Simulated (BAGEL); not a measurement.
**PBE0/6-31G(d) (density fitting with cc-pvqz-jkfit, spherical functions) run of C5H10O (pentanal)**

Aim: the energy change on altering one bond length of C5H10O (pentanal) at PBE0/6-31G* (density fitting with cc-pvqz-jkfit, spherical functions), from 2 runs. 

The results are computed with BAGEL 1.2.2.

**1. The structure to begin with**

C5H10O has 16 atoms, charge 0, and is taken as a singlet. As SMILES, `CCCCC=O`. Geometry: relaxed at PBE0-D4/def2-TZVP. This is one conformer, not always the lowest.

Bond lengths: C1–C2 1.520 Å, C2–C3 1.525 Å, C3–C4 1.518 Å, C4–C5 1.499 Å, C5–O6 1.201 Å, C1–H7 1.094 Å, C1–H8 1.092 Å, C1–H9 1.093 Å, C2–H10 1.093 Å, C2–H11 1.095 Å, C3–H12 1.095 Å, C3–H13 1.093 Å, C4–H14 1.099 Å, C4–H15 1.097 Å, C5–H16 1.113 Å. Some angles: C1–C2–C3 114.1°, C2–C3–C4 114.5°, C3–C4–C5 115.2°, C4–C5–O6 125.2°, C1–C2–H10 110.1°, C1–C2–H11 109.0°, C3–C2–H10 109.2°, C3–C2–H11 108.1°, C2–C1–H7 111.2°, C2–C1–H8 111.0°.

**2. A single-point energy at PBE0/6-31G(d) (density fitting with cc-pvqz-jkfit, spherical functions)**

Contents of input.json:

```json
{ "bagel": [

{
  "title": "molecule",
  "basis": "6-31gs.json",
  "df_basis": "cc-pvqz-jkfit",
  "angstrom": true,
  "geometry": [
    { "atom": "C", "xyz": [   -1.124700,   -0.321870,    1.564460 ] },
    { "atom": "C", "xyz": [    0.261400,    0.177520,    1.190280 ] },
    { "atom": "C", "xyz": [    0.869950,   -0.524240,   -0.019420 ] },
    { "atom": "C", "xyz": [    0.124010,   -0.294720,   -1.321710 ] },
    { "atom": "C", "xyz": [    0.242330,    1.087510,   -1.889240 ] },
    { "atom": "O", "xyz": [    0.939170,    1.960320,   -1.448390 ] },
    { "atom": "H", "xyz": [   -1.121320,   -1.400540,    1.748310 ] },
    { "atom": "H", "xyz": [   -1.485780,    0.166980,    2.471920 ] },
    { "atom": "H", "xyz": [   -1.860480,   -0.123360,    0.780740 ] },
    { "atom": "H", "xyz": [    0.235710,    1.255070,    1.006640 ] },
    { "atom": "H", "xyz": [    0.933960,    0.031990,    2.041470 ] },
    { "atom": "H", "xyz": [    0.913590,   -1.601520,    0.174010 ] },
    { "atom": "H", "xyz": [    1.901390,   -0.184560,   -0.147520 ] },
    { "atom": "H", "xyz": [    0.485450,   -0.969610,   -2.110640 ] },
    { "atom": "H", "xyz": [   -0.945270,   -0.526050,   -1.239270 ] },
    { "atom": "H", "xyz": [   -0.369410,    1.267120,   -2.801660 ] }
  ]
},
{
  "title": "ks",
  "xc_func": "pbe0"
},
{
  "title": "print",
  "file": "orbitals.molden",
  "orbitals": true
}

]}
```

The basis set 6-31G* is read from a file made from the Basis Set Exchange's data (not shown).

Started as:

```sh
BAGEL_NUM_THREADS=1 BAGEL input.json > input.out
```

What it wrote:

```text
* using 1 threads per process

  ===============================================================
  ===============================================================

  *** Geometry ***

  { "atom" : "C", "xyz" : [     -2.125375,     -0.608246,      2.956401 ] },
  { "atom" : "C", "xyz" : [      0.493974,      0.335464,      2.249303 ] },
  { "atom" : "C", "xyz" : [      1.643967,     -0.990670,     -0.036698 ] },
  { "atom" : "C", "xyz" : [      0.234345,     -0.556940,     -2.497670 ] },
  { "atom" : "C", "xyz" : [      0.457937,      2.055096,     -3.570146 ] },
  { "atom" : "O", "xyz" : [      1.774774,      3.704468,     -2.737060 ] },
  { "atom" : "H", "xyz" : [     -2.118988,     -2.646637,      3.303827 ] },
  { "atom" : "H", "xyz" : [     -2.807717,      0.315546,      4.671252 ] },
  { "atom" : "H", "xyz" : [     -3.515798,     -0.233117,      1.475385 ] },
  { "atom" : "H", "xyz" : [      0.445427,      2.371739,      1.902274 ] },
  { "atom" : "H", "xyz" : [      1.764929,      0.060452,      3.857819 ] },
  { "atom" : "H", "xyz" : [      1.726435,     -3.026434,      0.328831 ] },
  { "atom" : "H", "xyz" : [      3.593106,     -0.348768,     -0.278772 ] },
  { "atom" : "H", "xyz" : [      0.917368,     -1.832297,     -3.988532 ] },
  { "atom" : "H", "xyz" : [     -1.786301,     -0.994090,     -2.341881 ] },
  { "atom" : "H", "xyz" : [     -0.698084,      2.394510,     -5.294370 ] },

  Number of auxiliary basis functions:     1146

  Since a DF basis is specified, we compute 2- and 3-index integrals:
    o Being stored without compression. Storage requirement is 0.099 GB

  Number of basis functions:      104
  Number of electrons      :       48

    * METHOD: MOLECULE                             2.02

  *** Kohn-Sham DFT ***

    * Removing 34739 points whose weight is below 1.00e-10
    * Grid points: 203757

  === Nuclear Repulsion ===
   239.9449567840

       - DIIS with orbital gradients will be used.

  === KS iteration (pbe0 / 6-31gs.json) ===
      0       -215.73561916          0.14585706           1.08
      1       -119.68302133          0.16971411           1.10
      2       -122.04986628          0.18819886           1.08
      3       -212.66890187          0.19347382           1.06
      4       -250.23970334          0.11092682           1.10
      5       -270.71256745          0.03138181           1.08
      6       -270.78323155          0.02915152           1.08
      7       -271.33602497          0.01210705           1.11
      8       -271.42441694          0.00468588           1.09
      9       -271.43965509          0.00103731           1.06
     10       -271.44030584          0.00039795           1.07
     11       -271.44041966          0.00009932           1.07
     12       -271.44042546          0.00004325           1.09
     13       -271.44042694          0.00000514           1.09
     14       -271.44042696          0.00000231           1.07
     15       -271.44042696          0.00000094           1.06
     16       -271.44042696          0.00000016           1.03
     17       -271.44042696          0.00000007           1.07
     18       -271.44042696          0.00000003           1.05
     19       -271.44042696          0.00000002           1.04
     20       -271.44042696          0.00000000           1.06
    * SCF iteration converged.

    * Permanent dipole moment:
           (    0.455821,     0.808311,     0.172137) a.u.

    * METHOD: KS                                  24.60

    * METHOD: PRINT                                0.03

  ===============================================================
```

It took 27 s on 1 thread of Arm Neoverse V1, shared host; peak memory 0.96 GiB.

**3. The distorted shape, same level**

Contents of input.json:

```json
{ "bagel": [

{
  "title": "molecule",
  "basis": "6-31gs.json",
  "df_basis": "cc-pvqz-jkfit",
  "angstrom": true,
  "geometry": [
    { "atom": "C", "xyz": [   -1.854962,    0.520244,    3.016103 ] },
    { "atom": "C", "xyz": [   -0.468862,    1.019634,    2.641923 ] },
    { "atom": "C", "xyz": [    0.869950,   -0.524240,   -0.019420 ] },
    { "atom": "C", "xyz": [    0.124010,   -0.294720,   -1.321710 ] },
    { "atom": "C", "xyz": [    0.242330,    1.087510,   -1.889240 ] },
    { "atom": "O", "xyz": [    0.939170,    1.960320,   -1.448390 ] },
    { "atom": "H", "xyz": [   -1.851582,   -0.558426,    3.199953 ] },
    { "atom": "H", "xyz": [   -2.216042,    1.009094,    3.923563 ] },
    { "atom": "H", "xyz": [   -2.590742,    0.718754,    2.232383 ] },
    { "atom": "H", "xyz": [   -0.494552,    2.097184,    2.458283 ] },
    { "atom": "H", "xyz": [    0.203698,    0.874104,    3.493113 ] },
    { "atom": "H", "xyz": [    0.913590,   -1.601520,    0.174010 ] },
    { "atom": "H", "xyz": [    1.901390,   -0.184560,   -0.147520 ] },
    { "atom": "H", "xyz": [    0.485450,   -0.969610,   -2.110640 ] },
    { "atom": "H", "xyz": [   -0.945270,   -0.526050,   -1.239270 ] },
    { "atom": "H", "xyz": [   -0.369410,    1.267120,   -2.801660 ] }
  ]
},
{ "title": "ks", "xc_func": "pbe0" },
{ "title": "print", "file": "orbitals.molden", "orbitals": true }

]}
```

The basis set 6-31G* is read from a file made from the Basis Set Exchange's data (not shown).

Started as:

```sh
BAGEL_NUM_THREADS=1 BAGEL input.json > input.out
```

What it wrote:

```text
* using 1 threads per process

  ===============================================================
  ===============================================================

  *** Geometry ***

  { "atom" : "C", "xyz" : [     -3.505370,      0.983119,      5.699609 ] },
  { "atom" : "C", "xyz" : [     -0.886021,      1.926829,      4.992511 ] },
  { "atom" : "C", "xyz" : [      1.643967,     -0.990670,     -0.036698 ] },
  { "atom" : "C", "xyz" : [      0.234345,     -0.556940,     -2.497670 ] },
  { "atom" : "C", "xyz" : [      0.457937,      2.055096,     -3.570146 ] },
  { "atom" : "O", "xyz" : [      1.774774,      3.704468,     -2.737060 ] },
  { "atom" : "H", "xyz" : [     -3.498983,     -1.055272,      6.047035 ] },
  { "atom" : "H", "xyz" : [     -4.187712,      1.906911,      7.414460 ] },
  { "atom" : "H", "xyz" : [     -4.895793,      1.358248,      4.218592 ] },
  { "atom" : "H", "xyz" : [     -0.934568,      3.963103,      4.645482 ] },
  { "atom" : "H", "xyz" : [      0.384933,      1.651817,      6.601027 ] },
  { "atom" : "H", "xyz" : [      1.726435,     -3.026434,      0.328831 ] },
  { "atom" : "H", "xyz" : [      3.593106,     -0.348768,     -0.278772 ] },
  { "atom" : "H", "xyz" : [      0.917368,     -1.832297,     -3.988532 ] },
  { "atom" : "H", "xyz" : [     -1.786301,     -0.994090,     -2.341881 ] },
  { "atom" : "H", "xyz" : [     -0.698084,      2.394510,     -5.294370 ] },

  Number of auxiliary basis functions:     1146

  Since a DF basis is specified, we compute 2- and 3-index integrals:
    o Being stored without compression. Storage requirement is 0.099 GB

  Number of basis functions:      104
  Number of electrons      :       48

    * METHOD: MOLECULE                             1.97

  *** Kohn-Sham DFT ***

    * Removing 31106 points whose weight is below 1.00e-10
    * Grid points: 207390

  === Nuclear Repulsion ===
   207.5213735880

       - DIIS with orbital gradients will be used.

  === KS iteration (pbe0 / 6-31gs.json) ===
      0       -195.54377927          0.13072826           1.07
      1       -102.32050266          0.12702173           1.05
      2        -73.59288511          0.18539642           1.07
      3       -215.15378928          0.09636861           1.06
      4       -256.84106571          0.09453090           1.06
      5       -268.48631446          0.04830537           1.08
      6       -269.18035797          0.03666558           1.07
      7       -269.66528758          0.03003774           1.05
      8       -271.04749048          0.01152380           1.07
      9       -270.90165301          0.01529026           1.08
     10       -271.21156094          0.00404130           1.07
     11       -271.22438080          0.00194968           1.09
     12       -271.22677415          0.00131262           1.10
     13       -271.22767153          0.00098435           1.09
     14       -271.22843304          0.00043924           1.09
     15       -271.22838403          0.00052702           1.07
     16       -271.22860030          0.00014655           1.03
     17       -271.22861539          0.00004110           1.07
     18       -271.22861638          0.00002183           1.09
     19       -271.22861681          0.00000150           1.07
     20       -271.22861681          0.00000176           1.06
     21       -271.22861682          0.00000063           1.08
     22       -271.22861682          0.00000012           1.06
     23       -271.22861682          0.00000004           1.09
     24       -271.22861682          0.00000001           1.10
     25       -271.22861682          0.00000001           1.07
     26       -271.22861682          0.00000000           1.09
    * SCF iteration converged.

    * Permanent dipole moment:
           (    0.700781,     0.759990,     0.002246) a.u.

    * METHOD: KS                                  30.99

    * METHOD: PRINT                                0.03

  ===============================================================
```

Wall time 33 s (1 thread of Arm Neoverse V1, shared host); peak memory 0.98 GiB.

**4. Results**

At PBE0/6-31G* (density fitting with cc-pvqz-jkfit, spherical functions):

| quantity | value |
| --- | --- |
| first shape: total energy | -271.44043 Eh |
| first shape: dipole moment | 2.40 D |
| first shape: HOMO energy | -7.12 eV |
| first shape: LUMO energy | -0.19 eV |
| first shape: HOMO–LUMO gap | 6.92 eV |
| distorted shape: total energy | -271.22862 Eh |
| distorted shape: dipole moment | 2.63 D |
| distorted shape: HOMO energy | -5.47 eV |
| distorted shape: LUMO energy | -2.95 eV |
| distorted shape: HOMO–LUMO gap | 2.52 eV |
| energy change with the C2–C3 bond stretched from 1.525 to 3.355 Å | 5.764 eV |

One bond (distorted shape) is far stretched, which a spin-restricted single reference describes badly; a broken-symmetry solution may lie lower. With the C2–C3 bond stretched from 1.525 to 3.355 Å the energy rises by 5.76 eV (556 kJ/mol). The first shape isn't relaxed at this level, so the change isn't measured from a minimum. A restricted reference can't describe the breaking bond well at this length.
